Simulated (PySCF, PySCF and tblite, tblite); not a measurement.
# diethyl ether (C4H10O): conformers and averaged spectra, part 2 of 4

PySCF and tblite. Atoms count from 0. Earlier steps stand in the parts before.

### 8 Shieldings, conformer 2: WP04/pcSseg-1 in chloroform

The job: settings as JSON, then the geometry in Å.

```
{"job": {"xc": "WP04", "basis": "pcSseg-1", "solvent": "chloroform", "kind": "nmr", "pop": false}, "charge": 0, "multiplicity": 1}
C      2.305032     0.217128     0.493010
C      1.253329    -0.009222    -0.566022
O      0.000471    -0.103577     0.046138
C     -1.051120    -0.310591    -0.850447
C     -2.347934    -0.390787    -0.081799
H      2.094047     1.140453     1.052392
H      3.303425     0.303202     0.039516
H      2.316763    -0.618406     1.208550
H      1.261257     0.821786    -1.303394
H      1.474480    -0.934913    -1.139196
H     -0.886575    -1.243583    -1.430592
H     -1.092631     0.513870    -1.593775
H     -2.314320    -1.217323     0.643603
H     -2.523936     0.542320     0.473941
H     -3.195643    -0.557308    -0.763023
```

What it wrote:

```text
coarse grid: 11632 points
cycle   1  E = -239.1436951260  dE =  2.717e-01  |g| = 9.101e-01  |ddm| = 3.192e+00
cycle   2  E = -238.9157780724  dE =  2.279e-01  |g| = 1.399e+00  |ddm| = 1.948e+00
cycle   3  E = -239.3029495593  dE = -3.872e-01  |g| = 1.688e-01  |ddm| = 1.435e+00
cycle   4  E = -239.3078712566  dE = -4.922e-03  |g| = 5.576e-02  |ddm| = 1.275e-01
cycle   5  E = -239.3086048976  dE = -7.336e-04  |g| = 5.427e-03  |ddm| = 4.029e-02
cycle   6  E = -239.3086112495  dE = -6.352e-06  |g| = 1.123e-03  |ddm| = 4.635e-03
final grid: 109760 points
cycle   7  E = -239.3686532711  dE = -4.946e-05  |g| = 1.043e-02  |ddm| = 2.680e-02
cycle   8  E = -239.3686305144  dE =  2.276e-05  |g| = 1.521e-02  |ddm| = 1.472e-02
cycle   9  E = -239.3686756493  dE = -4.513e-05  |g| = 1.588e-03  |ddm| = 8.911e-03
cycle  10  E = -239.3686761547  dE = -5.054e-07  |g| = 1.110e-04  |ddm| = 1.258e-03
cycle  11  E = -239.3686761573  dE = -2.614e-09  |g| = 3.499e-05  |ddm| = 9.829e-05
cycle  12  E = -239.3686761575  dE = -2.401e-10  |g| = 1.409e-05  |ddm| = 3.444e-05
converged SCF energy = -239.3686761575

GIAO shielding tensors (ppm)
atom      isotropic    diamagn.    paramagn.     s11        s22        s33       span
  0 C      153.924     247.701     -93.777    139.878    151.355    170.540     30.662
  1 C      102.871     246.142    -143.271     72.231     84.131    152.252     80.021
  2 O      268.260     405.521    -137.261    223.836    272.882    308.064     84.228
  3 C      102.913     246.123    -143.210     72.276     84.193    152.271     79.995
  4 C      153.882     247.680     -93.798    139.843    151.309    170.492     30.649
  5 H       30.282      30.705      -0.423     26.866     28.766     35.215      8.349
  6 H       30.544      27.000       3.543     27.076     27.865     36.690      9.614
  7 H       30.274      30.374      -0.099     26.862     28.734     35.227      8.364
  8 H       28.344      31.459      -3.114     24.594     27.908     32.532      7.938
  9 H       28.337      31.117      -2.779     24.595     27.894     32.524      7.929
 10 H       28.341      31.110      -2.769     24.585     27.899     32.538      7.953
 11 H       28.347      31.449      -3.103     24.603     27.912     32.526      7.923
 12 H       30.274      30.374      -0.100     26.861     28.748     35.214      8.353
 13 H       30.272      30.665      -0.393     26.860     28.740     35.216      8.356
 14 H       30.537      26.957       3.579     27.070     27.859     36.681      9.611
```

It took 11 s on 1 thread of Arm Neoverse V2, shared host; peak memory 0.79 GiB.

Key values: HOMO -8.44 eV, LUMO 0.16 eV; dipole 1.49 D.

### 9 Single-point energy, conformer 2: PBE0/def2-TZVP in chloroform

The job, as its differences from that of step 8:

```diff
@@ -1,2 +1,2 @@
-{"job": {"xc": "WP04", "basis": "pcSseg-1", "solvent": "chloroform", "kind": "nmr", "pop": false}, "charge": 0, "multiplicity": 1}
+{"job": {"xc": "PBE0", "basis": "def2-TZVP", "solvent": "chloroform", "kind": "sp"}, "charge": 0, "multiplicity": 1}
 C      2.305032     0.217128     0.493010
```

What it wrote:

```text
coarse grid: 11632 points
cycle   1  E = -233.4131894667  dE =  3.307e-01  |g| = 5.853e-01  |ddm| = 2.492e+00
cycle   2  E = -233.3496496230  dE =  6.354e-02  |g| = 8.373e-01  |ddm| = 1.316e+00
cycle   3  E = -233.4810336501  dE = -1.314e-01  |g| = 8.780e-02  |ddm| = 9.096e-01
cycle   4  E = -233.4822969890  dE = -1.263e-03  |g| = 3.374e-02  |ddm| = 6.401e-02
cycle   5  E = -233.4825476629  dE = -2.507e-04  |g| = 3.006e-03  |ddm| = 2.121e-02
cycle   6  E = -233.4825494097  dE = -1.747e-06  |g| = 5.744e-04  |ddm| = 2.255e-03
final grid: 109760 points
cycle   7  E = -233.4722292561  dE = -6.254e-05  |g| = 1.028e-02  |ddm| = 5.130e-02
cycle   8  E = -233.4722148019  dE =  1.445e-05  |g| = 1.375e-02  |ddm| = 1.266e-02
cycle   9  E = -233.4722496483  dE = -3.485e-05  |g| = 1.430e-03  |ddm| = 7.877e-03
cycle  10  E = -233.4722500553  dE = -4.071e-07  |g| = 1.659e-04  |ddm| = 1.345e-03
cycle  11  E = -233.4722500620  dE = -6.636e-09  |g| = 2.364e-05  |ddm| = 1.894e-04
cycle  12  E = -233.4722500621  dE = -1.252e-10  |g| = 5.839e-06  |ddm| = 2.704e-05
converged SCF energy = -233.4722500621
```

It took 11 s on 1 thread of Arm Neoverse V2, shared host; peak memory 0.89 GiB.

In short: HOMO -7.31 eV, LUMO 1.40 eV; dipole 1.30 D.

### 10 Shieldings, conformer 3: WP04/pcSseg-1 in chloroform

The job: settings as JSON, then the geometry in Å.

```
{"job": {"xc": "WP04", "basis": "pcSseg-1", "solvent": "chloroform", "kind": "nmr", "pop": false}, "charge": 0, "multiplicity": 1}
C      2.100818    -0.046895    -0.660611
C      0.971196     0.632870     0.092353
O      0.094423    -0.282685     0.696129
C     -0.925961    -0.774229    -0.133130
C     -2.132721     0.145646    -0.184305
H      2.665543    -0.707030     0.013948
H      2.794778     0.697289    -1.080207
H      1.723654    -0.657682    -1.494982
H      1.384176     1.249641     0.906804
H      0.424889     1.325371    -0.578261
H     -1.218951    -1.751934     0.282583
H     -0.548519    -0.969460    -1.156522
H     -2.934480    -0.295587    -0.796203
H     -2.523519     0.318244     0.829880
H     -1.879739     1.124429    -0.621458
```

What it wrote:

```text
coarse grid: 11632 points
cycle   1  E = -239.1411742091  dE =  2.495e-01  |g| = 9.046e-01  |ddm| = 3.207e+00
cycle   2  E = -238.9411920248  dE =  2.000e-01  |g| = 1.349e+00  |ddm| = 1.904e+00
cycle   3  E = -239.2979873233  dE = -3.568e-01  |g| = 1.719e-01  |ddm| = 1.403e+00
cycle   4  E = -239.3031648030  dE = -5.177e-03  |g| = 5.475e-02  |ddm| = 1.321e-01
cycle   5  E = -239.3038649897  dE = -7.002e-04  |g| = 6.681e-03  |ddm| = 4.024e-02
cycle   6  E = -239.3038739217  dE = -8.932e-06  |g| = 8.337e-04  |ddm| = 5.134e-03
final grid: 109760 points
cycle   7  E = -239.3647107990  dE = -5.490e-05  |g| = 1.092e-02  |ddm| = 2.625e-02
cycle   8  E = -239.3646824420  dE =  2.836e-05  |g| = 1.644e-02  |ddm| = 1.597e-02
cycle   9  E = -239.3647355832  dE = -5.314e-05  |g| = 1.670e-03  |ddm| = 9.738e-03
cycle  10  E = -239.3647361383  dE = -5.551e-07  |g| = 1.692e-04  |ddm| = 1.397e-03
cycle  11  E = -239.3647361444  dE = -6.167e-09  |g| = 2.591e-05  |ddm| = 1.458e-04
cycle  12  E = -239.3647361446  dE = -1.312e-10  |g| = 5.579e-06  |ddm| = 2.360e-05
converged SCF energy = -239.3647361446

GIAO shielding tensors (ppm)
atom      isotropic    diamagn.    paramagn.     s11        s22        s33       span
  0 C      156.413     248.594     -92.181    137.604    160.163    171.472     33.868
  1 C      107.903     246.592    -138.689     77.098     92.845    153.766     76.668
  2 O      280.711     402.442    -121.731    242.433    299.257    300.442     58.009
  3 C      107.872     246.436    -138.564     77.124     92.833    153.661     76.537
  4 C      156.280     248.785     -92.504    137.437    160.069    171.335     33.898
  5 H       30.538      29.614       0.924     27.200     28.477     35.936      8.737
  6 H       30.829      28.067       2.762     27.249     28.049     37.189      9.940
  7 H       30.140      31.314      -1.174     26.068     30.036     34.316      8.248
  8 H       28.213      30.685      -2.472     23.340     28.040     33.260      9.920
  9 H       28.327      33.028      -4.701     23.336     29.608     32.036      8.700
 10 H       28.211      30.423      -2.212     23.333     28.033     33.266      9.934
 11 H       28.325      32.776      -4.450     23.350     29.590     32.037      8.686
 12 H       30.818      28.061       2.757     27.246     28.038     37.168      9.922
 13 H       30.525      29.828       0.698     27.194     28.472     35.911      8.717
 14 H       30.112      31.531      -1.418     26.039     30.015     34.283      8.243
```

Run time: 12 s. Hardware: 1 thread of Arm Neoverse V2, shared host; peak memory 0.79 GiB.

This run: HOMO -8.37 eV, LUMO 0.09 eV; dipole 1.73 D.

### 11 Single-point energy, conformer 3: PBE0/def2-TZVP in chloroform

The job, as its differences from that of step 10:

```diff
@@ -1,2 +1,2 @@
-{"job": {"xc": "WP04", "basis": "pcSseg-1", "solvent": "chloroform", "kind": "nmr", "pop": false}, "charge": 0, "multiplicity": 1}
+{"job": {"xc": "PBE0", "basis": "def2-TZVP", "solvent": "chloroform", "kind": "sp"}, "charge": 0, "multiplicity": 1}
 C      2.100818    -0.046895    -0.660611
```

What it wrote:

```text
coarse grid: 11632 points
cycle   1  E = -233.4084547906  dE =  3.098e-01  |g| = 5.842e-01  |ddm| = 2.492e+00
cycle   2  E = -233.3545835165  dE =  5.387e-02  |g| = 8.082e-01  |ddm| = 1.307e+00
cycle   3  E = -233.4757285142  dE = -1.211e-01  |g| = 9.127e-02  |ddm| = 9.323e-01
cycle   4  E = -233.4771107630  dE = -1.382e-03  |g| = 3.359e-02  |ddm| = 6.468e-02
cycle   5  E = -233.4773585337  dE = -2.478e-04  |g| = 4.232e-03  |ddm| = 2.197e-02
cycle   6  E = -233.4773620099  dE = -3.476e-06  |g| = 5.391e-04  |ddm| = 4.171e-03
final grid: 109760 points
cycle   7  E = -233.4679707500  dE = -7.096e-05  |g| = 1.121e-02  |ddm| = 5.635e-02
cycle   8  E = -233.4679512661  dE =  1.948e-05  |g| = 1.533e-02  |ddm| = 1.346e-02
cycle   9  E = -233.4679952585  dE = -4.399e-05  |g| = 1.471e-03  |ddm| = 8.053e-03
cycle  10  E = -233.4679956779  dE = -4.194e-07  |g| = 2.377e-04  |ddm| = 1.463e-03
cycle  11  E = -233.4679956909  dE = -1.304e-08  |g| = 3.206e-05  |ddm| = 2.830e-04
cycle  12  E = -233.4679956912  dE = -2.248e-10  |g| = 6.243e-06  |ddm| = 3.487e-05
converged SCF energy = -233.4679956912
```

Wall time 11 s (1 thread of Arm Neoverse V2, shared host); peak memory 0.89 GiB.

In short: HOMO -7.26 eV, LUMO 1.41 eV; dipole 1.55 D.

### 12 Couplings, conformer 1: B3LYP/pcJ-1

The job: settings as JSON, then the geometry in Å.

```
{"job": {"xc": "B3LYP", "basis": "pcJ-1", "kind": "j"}, "charge": 0, "multiplicity": 1}
C     -2.223614    -0.619603     0.350930
C     -1.072034     0.049339    -0.360773
O     -0.292838     0.725556     0.585430
C      0.740880     1.509387     0.057543
C      1.922127     0.709086    -0.463274
H     -1.848175    -1.331954     1.100620
H     -2.859526    -1.165636    -0.361576
H     -2.840048     0.127899     0.871711
H     -0.475696    -0.708811    -0.908138
H     -1.450049     0.762892    -1.124264
H      1.071391     2.163883     0.879776
H      0.348836     2.171556    -0.743288
H      1.656854     0.095315    -1.338039
H      2.735334     1.384700    -0.768100
H      2.305061     0.038683     0.320809
```

What it wrote:

```text
coarse grid: 11632 points
cycle   1  E = -233.5400909375  dE =  2.818e-01  |g| = 6.593e-01  |ddm| = 2.745e+00
cycle   2  E = -233.4325845777  dE =  1.075e-01  |g| = 1.007e+00  |ddm| = 1.553e+00
cycle   3  E = -233.6246681796  dE = -1.921e-01  |g| = 1.137e-01  |ddm| = 1.095e+00
cycle   4  E = -233.6266917574  dE = -2.024e-03  |g| = 4.803e-02  |ddm| = 9.716e-02
cycle   5  E = -233.6271946448  dE = -5.029e-04  |g| = 5.036e-03  |ddm| = 3.293e-02
cycle   6  E = -233.6271992549  dE = -4.610e-06  |g| = 8.927e-04  |ddm| = 4.172e-03
final grid: 109760 points
cycle   7  E = -233.6783984335  dE = -1.150e-04  |g| = 7.560e-03  |ddm| = 1.641e-02
cycle   8  E = -233.6783897148  dE =  8.719e-06  |g| = 9.939e-03  |ddm| = 1.024e-02
cycle   9  E = -233.6784098974  dE = -2.018e-05  |g| = 1.109e-03  |ddm| = 6.075e-03
cycle  10  E = -233.6784100320  dE = -1.346e-07  |g| = 6.755e-04  |ddm| = 1.500e-03
cycle  11  E = -233.6784101218  dE = -8.977e-08  |g| = 2.408e-05  |ddm| = 5.689e-04
cycle  12  E = -233.6784101218  dE = -8.794e-11  |g| = 1.293e-05  |ddm| = 2.891e-05
converged SCF energy = -233.6784101218

Indirect spin-spin couplings (Hz)
  i      j    bonds     total        FC       PSO       DSO        SD
  0 C    1 C    1     42.724    43.170    -0.643     0.196         -
  0 C    2 O    2    -10.932   -11.092     0.169    -0.009         -
  0 C    3 C    3      5.715     5.752     0.057    -0.095         -
  0 C    4 C    4     -0.219    -0.218     0.054    -0.054         -
  0 C    5 H    1    134.546   132.796     1.126     0.623         -
  0 C    6 H    1    129.946   128.069     1.289     0.588         -
  0 C    7 H    1    134.899   133.161     1.116     0.622         -
  0 C    8 H    2     -1.889    -1.797     0.097    -0.189         -
  0 C    9 H    2     -2.500    -2.410     0.111    -0.201         -
  0 C   11 H    4     -0.322    -0.304     0.252    -0.269         -
  1 C    2 O    1     23.299    23.165     0.263    -0.129         -
  1 C    3 C    2     -2.071    -1.728    -0.310    -0.033         -
  1 C    4 C    3      0.819     0.835    -0.010    -0.006         -
  1 C    5 H    2     -6.257    -6.200     0.078    -0.135         -
  1 C    6 H    2      1.449     1.454     0.129    -0.135         -
  1 C    7 H    2     -6.160    -6.087     0.066    -0.139         -
  1 C    8 H    1    142.310   141.188     0.105     1.018         -
  1 C    9 H    1    140.299   139.182     0.105     1.013         -
  1 C   10 H    3     10.651    10.724     0.522    -0.595         -
  1 C   11 H    3      4.806     4.792    -0.044     0.058         -
  1 C   12 H    4      0.189     0.177    -0.203     0.214         -
  1 C   13 H    4      0.198     0.230     0.286    -0.319         -
  2 O    3 C    1     23.388    23.428     0.086    -0.126         -
  2 O    4 C    2     -1.295    -1.486     0.185     0.007         -
  2 O    5 H    3     -2.265    -2.138    -0.080    -0.047         -
  2 O    6 H    3    -14.555   -14.611    -0.193     0.249         -
  2 O    7 H    3     -1.805    -1.728    -0.036    -0.042         -
  2 O    8 H    2     -3.323    -2.842    -0.597     0.116         -
  2 O    9 H    2     -2.857    -2.325    -0.648     0.117         -
  2 O   10 H    2    -14.730   -14.217    -0.556     0.043         -
  2 O   11 H    2     -2.364    -1.803    -0.682     0.122         -
  2 O   12 H    3     -1.243    -1.170    -0.131     0.058         -
  2 O   13 H    3     -6.248    -6.436    -0.067     0.255         -
  2 O   14 H    3     -1.046    -0.965    -0.068    -0.013         -
  3 C    4 C    1     39.197    39.653    -0.653     0.197         -
  3 C    5 H    4     -0.373    -0.359     0.307    -0.321         -
  3 C    6 H    4      1.189     1.206     0.343    -0.359         -
  3 C    7 H    4     -0.370    -0.341     0.253    -0.283         -
  3 C    8 H    3      0.733     0.807    -0.008    -0.065         -
  3 C    9 H    3      3.686     3.687    -0.039     0.038         -
  3 C   10 H    1    148.765   147.738     0.082     0.946         -
  3 C   11 H    1    139.243   138.135     0.118     0.990         -
  3 C   12 H    2     -5.193    -5.112     0.061    -0.141         -
  3 C   13 H    2      0.752     0.728     0.149    -0.125         -
  3 C   14 H    2     -5.798    -5.744     0.074    -0.128         -
  4 C    7 H    5      0.240     0.261     0.236    -0.257         -
  4 C    9 H    4      0.621     0.622     0.134    -0.135         -
  4 C   10 H    2     -1.662    -1.540     0.084    -0.207         -
  4 C   11 H    2      0.342     0.429     0.100    -0.188         -
  4 C   12 H    1    131.864   129.981     1.241     0.642         -
  4 C   13 H    1    129.830   127.941     1.296     0.593         -
  4 C   14 H    1    134.309   132.529     1.151     0.630         -
  5 H    6 H    2    -14.174   -14.256     2.720    -2.638         -
  5 H    7 H    2    -13.225   -13.314     2.580    -2.491         -
  5 H    8 H    3      5.334     5.441     0.355    -0.462         -
  5 H    9 H    3     15.802    15.937     2.707    -2.842         -
  6 H    7 H    2    -13.821   -13.899     2.735    -2.656         -
  6 H    8 H    3      2.210     2.298     0.294    -0.382         -
  6 H    9 H    3      2.183     2.283     0.358    -0.458         -
  6 H   11 H    5     -0.262    -0.183     0.882    -0.960         -
  6 H   13 H    6      0.289     0.355     0.912    -0.977         -
  7 H    8 H    3     15.599    15.728     2.703    -2.832         -
  7 H    9 H    3      5.577     5.687     0.363    -0.474         -
  7 H   13 H    6      0.158     0.231     0.970    -1.043         -
  8 H    9 H    2     -9.304    -9.383     1.767    -1.688         -
  8 H   10 H    4     -0.829    -0.672     1.918    -2.075         -
  8 H   11 H    4      0.334     0.460     0.440    -0.566         -
  8 H   13 H    5     -0.271    -0.222     0.908    -0.957         -
  9 H   10 H    4     -0.377    -0.234     1.481    -1.623         -
  9 H   13 H    5     -0.168    -0.086     0.881    -0.964         -
 10 H   11 H    2    -13.700   -13.727     1.943    -1.916         -
 10 H   12 H    3     16.779    16.921     2.699    -2.841         -
 10 H   13 H    3      3.124     3.214     0.299    -0.390         -
 10 H   14 H    3      4.641     4.749     0.465    -0.574         -
 11 H   12 H    3      5.561     5.669     0.304    -0.411         -
 11 H   13 H    3      1.496     1.579     0.400    -0.484         -
 11 H   14 H    3     15.196    15.328     2.689    -2.820         -
 12 H   13 H    2    -14.885   -14.994     2.596    -2.487         -
 12 H   14 H    2    -12.587   -12.695     2.532    -2.423         -
 13 H   14 H    2    -14.591   -14.678     2.688    -2.601         -
```

Run time: 33 s. Hardware: 1 thread of Arm Neoverse V2, shared host; peak memory 1 GiB.

This run: HOMO -7.02 eV, LUMO 1.28 eV; dipole 1.20 D.

[end of part 2 of 4]
